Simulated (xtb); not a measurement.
# GFN2-xTB run of CH4AlO (SMILES [CH3][Al][OH]), part 2 of 2

xtb 6.7.1. Earlier steps stand in the parts before.

## (3) The singlet anion: the charge distribution at GFN2-xTB

xtb.inp reads:

```
$chrg -1
$spin 0
$scc
   broydamp=0.1
$end
```

input.sdf reads:

```

     RDKit          3D

  7  6  0  0  0  0  0  0  0  0999 V2000
   -0.9519    0.5430   -0.4333 C   0  0  0  0  0  0  0  0  0  0  0  0
    0.9429   -0.2264   -0.4558 Al  0  0  0  0  0  3  0  0  0  0  0  0
    1.7922   -1.0175    0.7210 O   0  0  0  0  0  0  0  0  0  0  0  0
   -1.6419   -0.0673   -1.0198 H   0  0  0  0  0  0  0  0  0  0  0  0
   -0.9603    1.5464   -0.8661 H   0  0  0  0  0  0  0  0  0  0  0  0
   -1.3595    0.6178    0.5779 H   0  0  0  0  0  0  0  0  0  0  0  0
    2.2398   -1.4641    1.4303 H   0  0  0  0  0  0  0  0  0  0  0  0
  2  1  1  0
  3  2  2  0
  4  1  1  0
  5  1  1  0
  6  1  1  0
  7  3  1  0
M  CHG  2   2  -2   3   1
M  END
$$$$
```

The run is started by

```bash
$ xtb input.sdf --acc 0.001 -I xtb.inp --molden --gfn 2 --lmo > input.out
```

Output:

```text
* xtb version 6.7.1
   ID    Z sym.   atoms
    1    6 C      1
    2   13 Al     2
    3    8 O      3
    4    1 H      4-7

           -------------------------------------------------
          |                Calculation Setup                |
           -------------------------------------------------

          program call               : xtb input.sdf --acc 0.001 -I xtb.inp --molden --gfn 2 --lmo
          coordinate file            : input.sdf
          omp threads                :                     1

########################################################################
[WARNING] Please study the warnings concerning your input carefully
-1- prog_main: Charge in sdf/mol input was overwritten
########################################################################

           -------------------------------------------------
          |                 G F N 2 - x T B                 |
           -------------------------------------------------

      * Hamiltonian:
        H0-scaling (s, p, d)           1.850000    2.230000    2.230000
        zeta-weighting                 0.500000
      * Dispersion:
        s8                             2.700000
        a1                             0.520000
        a2                             5.000000
        s9                             5.000000
      * Repulsion:
        kExp                           1.500000    1.000000
        rExp                           1.000000
      * Coulomb:
        alpha                          2.000000
        third order                    shell-resolved
        anisotropic                    true
        a3                             3.000000
        a5                             4.000000
        cn-shift                       1.200000
        cn-exp                         4.000000
        max-rad                        5.000000

          ...................................................
          :                      SETUP                      :
          :.................................................:
          :  # basis functions                  22          :
          :  # atomic orbitals                  21          :
          :  # shells                           11          :
          :  # electrons                        18          :
          :  max. iterations                   250          :
          :  Hamiltonian                  GFN2-xTB          :
          :  restarted?                      false          :
          :  GBSA solvation                  false          :
          :  PC potential                    false          :
          :  electronic temp.          300.0000000     K    :
          :  accuracy                    0.0010000          :
          :  -> integral cutoff          0.5500000E+02      :
          :  -> integral neglect         0.1000000E-10      :
          :  -> SCF convergence          0.1000000E-08 Eh   :
          :  -> wf. convergence          0.1000000E-06 e    :
          :  Broyden damping             0.1000000          :
          :  net charge                         -1          :
          :  unpaired electrons                  0          :
          ...................................................

 iter      E             dE          RMSdq      gap      omega  full diag
   1     -9.4365296 -0.943653E+01  0.101E+01    1.97       0.0  T
   2     -9.4804495 -0.439199E-01  0.680E+00    2.04       1.0  T
   3     -9.5190853 -0.386358E-01  0.557E+00    2.05       1.0  T
   4     -9.5231960 -0.411074E-02  0.400E+00    2.03       1.0  T
   5     -9.5317960 -0.860000E-02  0.193E+00    2.00       1.0  T
   6     -9.5355160 -0.372001E-02  0.104E+00    2.07       1.0  T
   7     -9.5357816 -0.265598E-03  0.474E-01    2.11       1.0  T
   8     -9.5357965 -0.148757E-04  0.458E-01    2.11       1.0  T
   9     -9.5359692 -0.172742E-03  0.152E-01    2.15       1.0  T
  10     -9.5359886 -0.194020E-04  0.961E-02    2.16       1.0  T
  11     -9.5359913 -0.267902E-05  0.114E-01    2.15       1.0  T
  12     -9.5359987 -0.735761E-05  0.544E-02    2.16       1.0  T
  13     -9.5359991 -0.420378E-06  0.121E-02    2.16       3.1  T
  14     -9.5359992 -0.121034E-06  0.967E-03    2.16       3.9  T
  15     -9.5359993 -0.389342E-07  0.514E-03    2.16       7.4  T
  16     -9.5359993 -0.264777E-07  0.183E-03    2.16      20.7  T
  17     -9.5359993 -0.544192E-09  0.158E-03    2.16      23.9  T
  18     -9.5359993 -0.133003E-08  0.183E-04    2.16     206.2  T
  19     -9.5359993  0.490541E-10  0.205E-04    2.16     184.8  T
  20     -9.5359993 -0.659188E-10  0.242E-05    2.16    1559.8  T
  21     -9.5359993 -0.408562E-12  0.201E-05    2.16    1881.7  T
  22     -9.5359993 -0.250466E-12  0.170E-06    2.16   22179.7  T
  23     -9.5359993 -0.177636E-14  0.231E-06    2.16   16358.0  T
  24     -9.5359993 -0.177636E-14  0.301E-07    2.16  100000.0  T
  25     -9.5359993 -0.177636E-14  0.273E-07    2.16  100000.0  T

   *** convergence criteria satisfied after 25 iterations ***

         #    Occupation            Energy/Eh            Energy/eV
      -------------------------------------------------------------
         1        2.0000           -0.4411830             -12.0052
       ...           ...                  ...                  ...
         3        2.0000           -0.3288363              -8.9481
         4        2.0000           -0.2349342              -6.3929
         5        2.0000           -0.2342688              -6.3748
         6        2.0000           -0.2274548              -6.1894
         7        2.0000           -0.2266648              -6.1679
         8        2.0000           -0.1396177              -3.7992
         9        2.0000            0.0093399               0.2542 (HOMO)
        10                          0.0885855               2.4105 (LUMO)
        11                          0.1214363               3.3045
        12                          0.1728561               4.7037
        13                          0.1964804               5.3465
        14                          0.2345195               6.3816
       ...                                ...                  ...
        21                          1.1235213              30.5726
      -------------------------------------------------------------
                  HL-Gap            0.0792455 Eh            2.1564 eV
             Fermi-level            0.0489627 Eh            1.3323 eV

 localization/xTB-IFF output generation
 averaging CT terms over            1  occ. levels
 averaging CT terms over            1  virt. levels
 dipole moment from electron density (au)
     X       Y       Z
  -0.8626   0.1231   0.6686  total (Debye):    2.792
cpu  time for init local
 initialization of trafo matrix to unity
iteration     50  convergence  0.63605318D-03
iteration    100  convergence  0.32157550D-03
iteration    150  convergence  0.16160294D-03
iteration    200  convergence  0.80490971D-04
iteration    250  convergence  0.40657777D-04
iteration    300  convergence  0.20134320D-04
iteration    350  convergence  0.10029688D-04
iteration    400  convergence  0.53088480D-05
iteration    450  convergence  0.25685809D-05
iteration    500  convergence  0.15133486D-05

 converged in    521 iterations, threshold :   0.99026148D-06
 lmo centers(Z=2) and atoms on file <lmocent.coord>
 LMO Fii/eV  ncent    charge center   contributions...
    1 sigma -10.36   1.93   3.87488  -2.41133   2.13878    3  O :  0.58    7  H :  0.43
    2 LP     -7.68   1.19   4.32657  -1.81936  -0.30671    3  O :  0.91    2  Al:  0.09
    3 LP     -7.58   1.24   2.85977  -0.01956   1.69553    3  O :  0.89    2  Al:  0.12
    4 LP     -7.58   1.24   1.59527  -2.66303   0.82490    3  O :  0.89    2  Al:  0.12
    5 sigma  -7.20   1.96  -1.77345   2.35209  -1.39503    5  H :  0.56    1  C :  0.44
    6 sigma  -7.19   1.98  -2.68088   0.19623  -1.59904    4  H :  0.56    1  C :  0.44
    7 sigma  -7.13   1.99  -2.30780   1.11291   0.52328    6  H :  0.56    1  C :  0.44
    8 sigma  -3.79   1.52  -0.92305   0.64600  -0.79157    1  C :  0.78    2  Al:  0.24
    9 LP     -0.26   1.05   2.86577  -0.16223  -2.71062    2  Al:  0.98
 files:
 coordprot.0/xtbscreen.xyz/xtblmoinfo/lmocent.coord
 with protonation site input, xtbdock and
 LMO center info written

 SCC (total)                   0 d,  0 h,  0 min,  0.005 sec
 SCC setup                      ...        0 min,  0.000 sec (  1.205%)
 Dispersion                     ...        0 min,  0.000 sec (  0.575%)
 classical contributions        ...        0 min,  0.000 sec (  0.266%)
 integral evaluation            ...        0 min,  0.000 sec (  6.963%)
 iterations                     ...        0 min,  0.002 sec ( 50.487%)
 molecular gradient             ...        0 min,  0.001 sec ( 10.821%)
 printout                       ...        0 min,  0.001 sec ( 29.498%)

         :::::::::::::::::::::::::::::::::::::::::::::::::::::
         ::                     SUMMARY                     ::
         :::::::::::::::::::::::::::::::::::::::::::::::::::::
         :: total energy              -9.444475503050 Eh    ::
         :: gradient norm              0.054638981545 Eh/a0 ::
         :: HOMO-LUMO gap              2.156380398546 eV    ::
         ::.................................................::
         :: SCC energy                -9.535999125481 Eh    ::
         :: -> isotropic ES            0.166072694599 Eh    ::
         :: -> anisotropic ES          0.001288451710 Eh    ::
         :: -> anisotropic XC          0.000855274999 Eh    ::
         :: -> dispersion             -0.003153740856 Eh    ::
         :: repulsion energy           0.091523622431 Eh    ::
         :: add. restraining           0.000000000000 Eh    ::
         :: total charge              -1.000000000000 e     ::
         :::::::::::::::::::::::::::::::::::::::::::::::::::::

           -------------------------------------------------
          |                Property Printout                |
           -------------------------------------------------

    * Orbital Energies and Occupations

         #    Occupation            Energy/Eh            Energy/eV
      -------------------------------------------------------------
         1        2.0000           -0.4411830             -12.0052
         2        2.0000           -0.3361272              -9.1465
         3        2.0000           -0.3288363              -8.9481
         4        2.0000           -0.2349342              -6.3929
         5        2.0000           -0.2342688              -6.3748
         6        2.0000           -0.2274548              -6.1894
         7        2.0000           -0.2266648              -6.1679
         8        2.0000           -0.1396177              -3.7992
         9        2.0000            0.0093399               0.2542 (HOMO)
        10                          0.0885855               2.4105 (LUMO)
        11                          0.1214363               3.3045
        12                          0.1728561               4.7037
        13                          0.1964804               5.3465
        14                          0.2345195               6.3816
        15                          0.3176249               8.6430
        16                          0.3644278               9.9166
        17                          0.4172565              11.3541
        18                          0.4476141              12.1802
        19                          0.4497594              12.2386
        20                          0.7715558              20.9951
        21                          1.1235213              30.5726
      -------------------------------------------------------------
                  HL-Gap            0.0792455 Eh            2.1564 eV
             Fermi-level            0.0489627 Eh            1.3323 eV

     #   Z          covCN         q      C6AA      α(0)
     1   6 C        3.600    -0.198    25.091     7.246
     2  13 Al       1.563    -0.120   220.021    36.467
     3   8 O        1.541    -0.549    24.060     6.617
     4   1 H        0.924    -0.097     5.458     3.654
     5   1 H        0.924    -0.102     5.622     3.708
     6   1 H        0.924    -0.091     5.249     3.583
     7   1 H        0.806     0.156     1.373     1.841

 Mol. C6AA /au·bohr⁶  :       1022.994113
 Mol. C8AA /au·bohr⁸  :      46984.340723
 Mol. α(0) /au        :         63.115281

Wiberg/Mayer (AO) data.
largest (>0.10) Wiberg bond orders for each atom

 ---------------------------------------------------------------------------
     #   Z sym  total        # sym  WBO       # sym  WBO       # sym  WBO
 ---------------------------------------------------------------------------
     1   6 C    3.648 --     5 H    0.961     4 H    0.954     6 H    0.949
                             2 Al   0.780
     2  13 Al   2.093 --     3 O    1.151     1 C    0.780
     3   8 O    2.071 --     2 Al   1.151     7 H    0.914
     4   1 H    0.991 --     1 C    0.954
     5   1 H    0.990 --     1 C    0.961
     6   1 H    0.992 --     1 C    0.949
     7   1 H    0.976 --     3 O    0.914
 ---------------------------------------------------------------------------

Topologies differ in bond orders
Writing corrected topology to xtbtopo.sdf

MOs/occ written to file <molden.input>

molecular dipole:
                 x           y           z       tot (Debye)
 q only:       -0.336       0.080       0.194
   full:       -0.863       0.123       0.669       2.792
molecular quadrupole (traceless):
                xx          xy          yy          xz          yz          zz
 q only:       -4.938       4.463       1.556      -2.222       1.108       3.382
  q+dip:       -4.388       2.763       1.772       0.671      -0.174       2.616
   full:       -3.517       1.271       0.159       0.768      -1.577       3.358

           -------------------------------------------------
          | TOTAL ENERGY               -9.444475503050 Eh   |
          | GRADIENT NORM               0.054638981545 Eh/α |
          | HOMO-LUMO GAP               2.156380398546 eV   |
           -------------------------------------------------

------------------------------------------------------------------------
------------------------------------------------------------------------
 total:
 * wall-time:     0 d,  0 h,  0 min,  0.012 sec
 *  cpu-time:     0 d,  0 h,  0 min,  0.011 sec
 * ratio c/w:     1.000 speedup
 SCF:
 * wall-time:     0 d,  0 h,  0 min,  0.005 sec
 *  cpu-time:     0 d,  0 h,  0 min,  0.005 sec
 * ratio c/w:     1.000 speedup
```

Standard error:

```text
normal termination of xtb
```

It also wrote xtblmoinfo:

```text
7
 6       -1.7988302980        1.0261212857       -0.8188183298 -0.1981848774E+00
13        1.7818227629       -0.4278339946       -0.8613371676 -0.1195804538E+00
 8        3.3867671605       -1.9227963318        1.3624925359 -0.5490304760E+00
 1       -3.1027413240       -0.1271785682       -1.9271427019 -0.9700882667E-01
 1       -1.8147039975        2.9222724791       -1.6366917965 -0.1016936662E+00
 1       -2.5690826664        1.1674727998        1.0920727274 -0.9078101036E-01
 1        4.2326085739       -2.7667480191        2.7028752760  0.1562793105E+00
    9    1.09830446    0.08858547    0.00933994   -9.53599928
 1        3.8748812675       -2.4113271236        2.1387774944
 2        3.6804552078       -1.8904734850        0.8408665657
 2        3.2220799923       -1.3280341625        1.4665676355
 2        2.8269245625       -2.1541197300        1.1944938898
 1       -1.7734451294        2.3520874977       -1.3950318098
 1       -2.6808834076        0.1962296516       -1.5990443230
 1       -2.3077983856        1.1129075289        0.5232776403
 1       -0.9230514765        0.6459996700       -0.7915723324
 2        2.1205563545       -0.3448312581       -1.4392393827
  0.109417  0.844270  0.010214  0.004391  0.003620  0.003634  0.024454
 -0.000886  0.972037  0.020298  0.005659  0.002236  0.000645  0.000011
```

It took 0.029 s on 1 thread of AMD EPYC 9R45 (Zen 5), shared host.

Atomic charges (e):

```csv
atom,Mulliken
C1,-0.198
Al2,-0.120
O3,-0.549
H4,-0.097
H5,-0.102
H6,-0.091
H7,+0.156
```

## (4) Summary of results

The summary covers parts 1 to 2.

At GFN2-xTB:

```
                                         quantity         value
                     doublet CH4AlO: total energy   -9.31112 Eh
                    doublet CH4AlO: dipole moment        0.36 D
      doublet CH4AlO: HOMO energy (partly filled)      -7.54 eV
                      doublet CH4AlO: LUMO energy      -4.42 eV
                doublet CH4AlO: dispersion energy  -6.12 kJ/mol
         doublet CH4AlO: largest force on an atom    0.022 eV/Å
   doublet CH4AlO: mean polarisability (D4 model)    57.1 bohr³
                      singlet anion: total energy   -9.44448 Eh
                       singlet anion: HOMO energy       0.25 eV
                       singlet anion: LUMO energy       2.41 eV
                     singlet anion: HOMO–LUMO gap       2.16 eV
                 singlet anion: dispersion energy  -8.28 kJ/mol
    singlet anion: mean polarisability (D4 model)    63.1 bohr³
vertical electron affinity (to the singlet anion)      3.629 eV
```

At fixed nuclei the extra electron is bound by 3.63 eV (350 kJ/mol). A minimal valence basis can't be trusted even for the sign of an electron affinity. No empirical shift is applied, and without it xTB methods put this difference several eV too high. The HOMO (singlet anion) lies at positive energy, 0.25 eV: the electron is unbound at this level or held by a compact basis; values depend on the basis.
